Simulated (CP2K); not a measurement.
# PM3 run of C4H9S (SMILES CC[C](C)S)

What is the vertical doublet–quartet gap of C4H9S at PM3? 

Program for the calculation: CP2K 2026.2.

4 further runs of the same task are left out: 1 that didn't finish, 3 set aside as unsound or not needed.

### Step 1. The structure to begin with

C4H9S: 14 atoms, total charge 0, spin state doublet. As SMILES, `CC[C](C)S`. Geometry: relaxed at GFN2-xTB. This is one conformer, not always the lowest.

Bond lengths: C1–C2 1.535 Å, C2–C3 1.489 Å, C3–C4 1.486 Å, C3–S5 1.738 Å, C1–H6 1.087 Å, C1–H7 1.088 Å, C1–H8 1.087 Å, C2–H9 1.098 Å, C2–H10 1.092 Å, C4–H11 1.091 Å, C4–H12 1.098 Å, C4–H13 1.089 Å, S5–H14 1.336 Å. Some angles: C1–C2–C3 111.9°, C2–C3–C4 120.8°, C2–C3–S5 116.7°, C4–C3–S5 119.2°, C1–C2–H9 108.3°, C1–C2–H10 108.8°, C3–C2–H9 110.3°, C3–C2–H10 109.4°, C2–C1–H6 110.1°, C2–C1–H7 110.2°.

### Step 2. Energy and gradient at PM3

The input, job.inp:

```
&GLOBAL
   PROJECT_NAME job
   RUN_TYPE ENERGY_FORCE
   PRINT_LEVEL MEDIUM
&END GLOBAL
&FORCE_EVAL
   METHOD QS
   &DFT
      MULTIPLICITY 2
      UKS T
      &QS
         METHOD PM3
         EPS_DEFAULT 1.0E-10
         &SE
            &COULOMB
               CUTOFF [angstrom] 50
               RC_RANGE [angstrom] 0
            &END COULOMB
            &EXCHANGE
               CUTOFF [angstrom] 50
               RC_RANGE [angstrom] 0
            &END EXCHANGE
         &END SE
      &END QS
      &POISSON
         PERIODIC NONE
         POISSON_SOLVER ANALYTIC
      &END POISSON
      &SCF
         SCF_GUESS ATOMIC
         EPS_SCF 1.0E-07
         MAX_SCF 30
         &OT
            MINIMIZER CG
            PRECONDITIONER FULL_SINGLE_INVERSE
         &END OT
         &OUTER_SCF
            EPS_SCF 1.0E-07
            MAX_SCF 10
         &END OUTER_SCF
      &END SCF
      &PRINT
         &MOMENTS
            PERIODIC F
            REFERENCE COM
            MAX_MOMENT 1
         &END MOMENTS
         &MO_CUBES
            NLUMO 3
            NHOMO -1
            WRITE_CUBE F
         &END MO_CUBES
         &HIRSHFELD OFF
         &END HIRSHFELD
      &END PRINT
   &END DFT
   &SUBSYS
      &CELL
         ABC 20.5 20 19.6
         PERIODIC NONE
      &END CELL
      &COORD
         UNIT bohr
         C     -1.7980177     1.6295675     2.5270552
         C     -0.9974730     1.7452188    -0.2593271
         C      1.0718527    -0.0741529    -0.8322354
         C      0.5296713    -2.8073582    -1.1795859
         S      3.8382794     1.1835355    -2.0793034
         H     -3.2906557     2.9937986     2.8911109
         H     -0.1993661     2.0616345     3.7441144
         H     -2.4940605    -0.2434534     3.0064409
         H     -2.6595061     1.3401749    -1.4334518
         H     -0.3626951     3.6614578    -0.6894477
         H      2.1999814    -3.9582392    -0.8063272
         H     -0.0985870    -3.2282002    -3.1111317
         H     -0.9704877    -3.3909246     0.1022720
         H      5.2310832    -0.9130401    -1.8801830
      &END COORD
      &TOPOLOGY
         &CENTER_COORDINATES
         &END CENTER_COORDINATES
      &END TOPOLOGY
   &END SUBSYS
   &PRINT
      &FORCES ON
      &END FORCES
   &END PRINT
&END FORCE_EVAL
```

On the command line:

```
OMP_NUM_THREADS=1 cp2k.psmp -i job.inp > job.out 2>&1
```

The log of the run:

```text
CP2K| version string:                                       CP2K version 2026.2
[...]
 GLOBAL| Method name                                                        CP2K
[...]
 GLOBAL| Run type                                                   ENERGY_FORCE
[...]
                             - Atoms:                                         14
[...]
                             - Spherical basis functions:                     29
[...]
 Number of electrons:                                                         16
[...]
     1 OT CG       0.80E-01    0.0     0.13860401       -23.0558788319 -2.31E+01
[...]
    24 OT CG       0.52E+00    0.0     0.00000007       -29.3584358813 -3.17E-12
  *** SCF run converged in    24 steps ***
  Core-core repulsion energy [eV]:                           2319.06867427869201
  Core Hamiltonian energy [eV]:                             -1176.42298584645596
  Two-electron integral energy [eV]:                        -3883.05871325225462
  Electronic energy [eV]:                                   -3117.95234247258350
  Total energy [eV]:                                         -798.88366819389114
  Atomic reference energy [eV]:                               798.88884495936861
  Heat of formation [kcal/mol]:                                 0.11937905736594
[...]
 SE_DIPOLE| Moment [Debye]          0.42348197       1.42127479      -0.10961473
 SE_DIPOLE| Derivative [a.u.]       0.00000000       0.00000000       0.00000000
 *** WARNING in qs_scf_post_se.F:140 :: Printing of MO cube files not ***
 *** implemented for Semi-Empirical method.                           ***
 ENERGY| Total FORCE_EVAL ( QS ) energy [hartree]            -29.358435881291655
 FORCES| Atomic forces [hartree/bohr]
 FORCES|   Atom     x               y               z               |f|
 FORCES|      1  8.22542579E-03 -7.83795875E-04 -1.85621946E-02   2.03181454E-02
 FORCES|      2  1.96239732E-03 -1.22835081E-02  1.86359893E-02   2.24061525E-02
 FORCES|      3 -2.63685383E-03 -1.55417298E-03 -1.60141361E-02   1.63040181E-02
 FORCES|      4 -1.03934969E-03  1.40614006E-02  5.38314145E-03   1.50924301E-02
 FORCES|      5 -9.29652205E-04 -6.66098512E-03  8.98347227E-03   1.12221099E-02
 FORCES|      6 -4.52850352E-03  3.90677036E-03  2.16200606E-03   6.35959661E-03
 FORCES|      7  3.61028313E-03  1.04724496E-03  5.34879967E-03   6.53762374E-03
 FORCES|      8 -2.40596626E-03 -5.73164782E-03  3.02087363E-03   6.91130507E-03
 FORCES|      9 -3.31657368E-03 -1.01154619E-03 -5.88784168E-03   6.83297638E-03
 FORCES|     10  1.49063471E-03  9.54576778E-03 -3.82762749E-03   1.03920357E-02
 FORCES|     11  3.03480487E-03 -3.53045355E-03  1.74895115E-03   4.97322561E-03
 FORCES|     12 -8.70838038E-04  9.91509456E-04 -1.68904034E-03   2.14343350E-03
 FORCES|     13 -4.30127295E-03 -3.41884347E-03  3.99654264E-03   6.79424703E-03
[...]
```

Wall time 2.8 s (1 thread of Intel Xeon Platinum 8488C (Sapphire Rapids), shared host); peak memory 0.19 GiB.

### Step 3. The quartet, same level

The input, gas.inp:

```
&GLOBAL
  PROJECT gas
  RUN_TYPE ENERGY_FORCE
  PRINT_LEVEL MEDIUM
&END
&FORCE_EVAL
  METHOD Quickstep
  &DFT
    MULTIPLICITY 4
    LSD T
    &QS
      METHOD PM3
      EPS_DEFAULT 1.0E-10
      &SE
        &COULOMB
          CUTOFF [angstrom] 50
          RC_RANGE [angstrom] 0
        &END
        &EXCHANGE
          CUTOFF [angstrom] 50
          RC_RANGE [angstrom] 0
        &END
      &END
    &END
    &POISSON
      PERIODIC NONE
      POISSON_SOLVER ANALYTIC
    &END
    ! SCF settings
    &SCF
      SCF_GUESS ATOMIC
      EPS_SCF 1.0E-07
      MAX_SCF 150
      ADDED_MOS 2
      &DIAGONALIZATION
        ALGORITHM STANDARD
      &END
      &MIXING
        METHOD DIRECT_P_MIXING
        ALPHA 0.4
      &END
    &END
    &PRINT
      &MOMENTS
        PERIODIC F
        REFERENCE COM
        MAX_MOMENT 1
      &END
      &MO ON
        ENERGIES T
        OCCUPATION_NUMBERS T
        NDIGITS 6
        &EACH
          QS_SCF 0
        &END
        ADD_LAST NUMERIC
      &END
      &HIRSHFELD OFF
      &END
    &END
  &END
  ! atoms, cell and kinds
  &SUBSYS
    ! box in angstrom
    &CELL
      ABC 20.5 20 19.6
      PERIODIC NONE
    &END
    &COORD
      UNIT bohr
      C     -1.7980177     1.6295675     2.5270552
      C     -0.9974730     1.7452188    -0.2593271
      C      1.0718527    -0.0741529    -0.8322354
      C      0.5296713    -2.8073582    -1.1795859
      S      3.8382794     1.1835355    -2.0793034
      H     -3.2906557     2.9937986     2.8911109
      H     -0.1993661     2.0616345     3.7441144
      H     -2.4940605    -0.2434534     3.0064409
      H     -2.6595061     1.3401749    -1.4334518
      H     -0.3626951     3.6614578    -0.6894477
      H      2.1999814    -3.9582392    -0.8063272
      H     -0.0985870    -3.2282002    -3.1111317
      H     -0.9704877    -3.3909246     0.1022720
      H      5.2310832    -0.9130401    -1.8801830
    &END
    &TOPOLOGY
      &CENTER_COORDINATES
      &END
    &END
  &END
  &PRINT
    &FORCES ON
    &END
  &END
&END
```

On the command line:

```
OMP_NUM_THREADS=1 cp2k.psmp -i gas.inp > gas.out 2>&1
```

The log of the run:

```text
CP2K| version string:                                       CP2K version 2026.2
[...]
 GLOBAL| Method name                                                        CP2K
[...]
 GLOBAL| Run type                                                   ENERGY_FORCE
[...]
                             - Atoms:                                         14
[...]
                             - Spherical basis functions:                     29
[...]
 Number of electrons:                                                         17
[...]
     1 P_Mix/Diag. 0.40E+00    0.0     0.39858369       -20.9964884744 -2.10E+01
[...]
    68 DIIS/Diag.  0.42E-07    0.0     0.00000008       -29.1877895022 -1.99E-13
  *** SCF run converged in    68 steps ***
  Core-core repulsion energy [eV]:                           2319.06867427869201
  Core Hamiltonian energy [eV]:                             -1172.28901222990112
  Two-electron integral energy [eV]:                        -3882.03961223768147
  Electronic energy [eV]:                                   -3113.30881834874162
  Total energy [eV]:                                         -794.24014407004950
  Atomic reference energy [eV]:                               798.88884495936861
  Heat of formation [kcal/mol]:                               107.20159770789741
[...]
 SE_DIPOLE| Moment [Debye]          0.08498456       1.17778466       0.23858377
 SE_DIPOLE| Derivative [a.u.]       0.00000000       0.00000000       0.00000000
 ENERGY| Total FORCE_EVAL ( QS ) energy [hartree]            -29.187789502248577
 FORCES| Atomic forces [hartree/bohr]
 FORCES|   Atom     x               y               z               |f|
 FORCES|      1  8.25563072E-03  8.38910655E-04 -1.87863224E-02   2.05374078E-02
 FORCES|      2  1.40685179E-02 -1.52233994E-02  2.35906332E-02   3.14037109E-02
 FORCES|      3 -8.65058241E-02  8.14359172E-03  5.95662490E-05   8.68883147E-02
 FORCES|      4  2.52175585E-02  1.96188260E-02 -5.65001817E-03   3.24460521E-02
 FORCES|      5  2.65036469E-02 -3.25516452E-02  6.46733080E-03   4.24720999E-02
 FORCES|      6 -4.60856051E-03  3.94419423E-03  2.50964508E-03   6.56458807E-03
 FORCES|      7  3.46136246E-03  9.64064238E-04  5.54054408E-03   6.60364132E-03
 FORCES|      8 -2.35805993E-03 -5.97807555E-03  2.92044261E-03   7.05881145E-03
 FORCES|      9 -2.46616093E-03 -1.11053034E-03 -8.42409096E-03   8.84762883E-03
 FORCES|     10  6.16368824E-05  9.70502397E-03 -3.89231596E-03   1.04566444E-02
 FORCES|     11  3.74006199E-03 -6.26580414E-03  2.50192878E-03   7.71414368E-03
 FORCES|     12  2.95483611E-04  2.22838780E-03 -1.81035977E-03   2.88624760E-03
 FORCES|     13 -3.90380661E-03  6.84899050E-05  9.18021313E-03   9.97600671E-03
[...]
```

It took 1.4 s on 1 thread of Intel Xeon Platinum 8488C (Sapphire Rapids), shared host; peak memory 0.19 GiB.

### Step 4. What came out

At PM3:

| quantity | value |
| --- | --- |
| doublet: total energy | -29.35844 Eh |
| doublet: dipole moment | 1.49 D |
| doublet: heat of formation at this unrelaxed shape | 0.1 kcal/mol |
| doublet: largest force on an atom | 1.152 eV/Å |
| quartet: total energy | -29.18779 Eh |
| quartet: dipole moment | 1.20 D |
| quartet: HOMO energy (highest over α and β) | -7.50 eV |
| quartet: LUMO energy (lowest over α and β) | -4.66 eV |
| quartet: heat of formation at this unrelaxed shape | 107.2 kcal/mol |
| quartet: largest force on an atom | 4.468 eV/Å |
| vertical energy of the quartet above the doublet | 4.644 eV |

**Reading.** At this shape the quartet lies 4.64 eV (107 kcal/mol) above the doublet. The largest force (doublet) is 1.15 eV/Å: the shape isn't a stationary point for this species at this level.
